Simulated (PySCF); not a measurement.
## Spin-rotation constants: `C[C@@H](O)C1C=C1`, C5H8O

Geometry (Å), atoms numbered from 1 in this order:
```xyz
14

C    -1.7592   -0.2011    0.2109
C    -0.5643    0.7404    0.1648
O    -0.3055    1.3140    1.4196
C     0.6715    0.0435   -0.3978
C     1.5568   -0.7833    0.4882
C     2.0315    0.3730    0.1277
H    -1.9972   -0.5975   -0.7887
H    -1.5450   -1.0585    0.8709
H    -2.6457    0.3192    0.6022
H    -0.8046    1.5879   -0.5018
H     0.1471    0.6493    1.9535
H     0.5567   -0.2453   -1.4569
H     1.6932   -1.7252    1.0151
H     2.8417    1.0981    0.1394
```

Computed with GIAO B97-2/pcSseg-1 magnetisability, rotational g tensor and spin-rotation constants, non-relativistic, gas phase (PySCF). Geometry: PBE0-D3(BJ)/def2-SVP.

**Question.** Give the nuclear spin-rotation constants along the inertial axes (H = +C I·J) beside the isotropic shieldings.

**Answer.** Rotational constants 6.4995, 2.8837, 2.4401 GHz. A star marks the isotopologue with that one atom substituted, in its own axes.
| atom | isotope | Caa (kHz) | Cbb (kHz) | Ccc (kHz) | mean (kHz) | σ (ppm) |
| --- | --- | --- | --- | --- | --- | --- |
| H7 | 1H | -0.681 | -0.029 | -0.185 | -0.298 | 30.2 |
| H8 | 1H | -0.663 | -0.310 | 0.025 | -0.316 | 30.8 |
| H9 | 1H | 0.081 | -0.245 | -0.268 | -0.144 | 29.9 |
| H10 | 1H | -0.500 | -0.289 | 0.088 | -0.234 | 27.7 |
| H11 | 1H | -0.626 | -0.374 | -0.085 | -0.362 | 32.1 |
| H12 | 1H | -0.658 | -0.074 | -0.129 | -0.287 | 29.7 |
| H13 | 1H | -0.558 | -0.248 | 0.171 | -0.212 | 24.3 |
| H14 | 1H | -0.040 | -0.023 | -0.190 | -0.084 | 23.8 |
| C1 | 13C* | 1.014 | 0.423 | 0.397 | 0.612 | 159.3 |
| C2 | 13C* | 1.602 | 0.547 | 0.528 | 0.892 | 118.6 |
| O3 | 17O* | -0.661 | -0.330 | -0.234 | -0.408 | 269.3 |
| C4 | 13C* | 1.078 | 0.340 | 0.465 | 0.628 | 157.8 |
| C5 | 13C* | 2.099 | 0.513 | 0.882 | 1.165 | 71.7 |
| C6 | 13C* | 2.687 | 0.719 | 0.648 | 1.351 | 57.4 |

For the geometry as given, no vibrational averaging.

**Question.** How do the rotational constants and the g tensor change when H7, H8, H9, H10, H11, H12, H13, H14 are replaced by deuterium?

**Answer.** Constants 5.2030, 2.4060, 2.0891 GHz; g -0.0203, 0.0021, -0.0114, against -0.0229, 0.0017, -0.0135 before.

Cost: the PySCF run behind this (14 atoms in its input) took 32 s of wall time on one thread of Arm Neoverse N1, with a peak memory of 0.7 GiB. The host was shared, so the time is rough.
